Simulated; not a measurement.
Geometry (Å), basis def2-TZVPD:
```xyz
2

Na     0.00000     0.00000    -1.52231
Cl     0.00000     0.00000     0.98502
```

Output of a run of the program:

```
WARN dft: RAYON_NUM_THREADS=1 ignored (pool sized by the plan → 1); use --threads N
Functional definition: PBE-QIDH
integrals: 0.04 GiB planned
581 factors; integrals over basis functions are off by at most 1.0e-3 eV
mean field: 0.28 GiB planned
mean field evaluation 1: about -16927.1528 eV, gradient 1.2e1 eV
mean field evaluation 2: about -16927.1767 eV, gradient 1.2e1 eV
mean field evaluation 4: about -16928.1159 eV, gradient 1.1e0 eV
mean field evaluation 8: about -16928.1474 eV, gradient 4.1e-2 eV
mean field evaluation 16: about -16928.1474 eV, gradient 8.1e-5 eV
mean field -16928.14744830 eV, -622.0979444147 hartree, gradient 2.9e-6 eV, S^2 0.750084; 2 other end points of the search recorded, 0 dependent functions left out
10 core orbitals not correlated
reference -16928.14746806 eV, -622.0979451407 hartree; 5, 4 occupied and 66, 67 virtual orbitals, 581 factors
second order -6.17036257 eV of doubles, -0.00000000 eV of singles
Total energy: -16930.20425558 eV, -622.1735306880 hartree
```

Problem. Write an input that produces this run.

Solution. Several could match; the one computed here: 
Input:
```yaml
crystal:
  periodic: [false, false, false]
  atoms:
    - {symbol: Na, position_ang: [-0.00000000, -0.00000000, -1.52231061]}
    - {symbol: Cl, position_ang: [0.00000000, 0.00000000, 0.98502451]}
basis:
  gaussian:
    orbitals: def2-TZVPD
hamiltonian:
  xc: {name: PBE-QIDH}
total_charge: -1
magnetization: {spin_polarized: true, initial_magnetization: 1}
correlation: {electrons: outside_noble_gas}
```
